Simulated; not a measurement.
# Lattice constants (Å) in related cells

A. Au (fcc, Fm-3m)
B. Ag (fcc, Fm-3m)

Plane-wave PAW calculations with the program, its PAW set soft_1. Each column's cells are at rest at that level. Cells are local rest points, mostly with their start's symmetry. Distinct lengths of the conventional cell; for sheets those of the run's cell.

```csv
cell,PBE
A,4.158
B,4.148
```

With PBE the first length of A exceeds that of B by 0.01 Å.
